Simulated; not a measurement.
How the cohesive energy of Al2CdS4 (I-4, No. 82) moves with the method

No measured value is used here.

Question: Put these levels in order of the cohesive energy that they give for Al2CdS4 (I-4, No. 82), smallest first: HSE06, LDA, revPBE, r²SCAN, r²SCAN-D4.

Answer: revPBE (3.53 eV/atom), HSE06 (3.85 eV/atom), r²SCAN (4.03 eV/atom), r²SCAN-D4 (4.14 eV/atom), LDA (4.57 eV/atom)

Unless a cell is named, each level is at its own relaxed cell (LDA 21.31, revPBE 24.11, r²SCAN 22.74, r²SCAN-D4 22.37, HSE06 22.88 Å³/atom).

Each level is taken at its own relaxed cell. Cutoffs and k meshes differ between the levels. The program's density-functional and Hartree–Fock values are scalar-relativistic unless marked +SOC, with PAW data made under PBE.
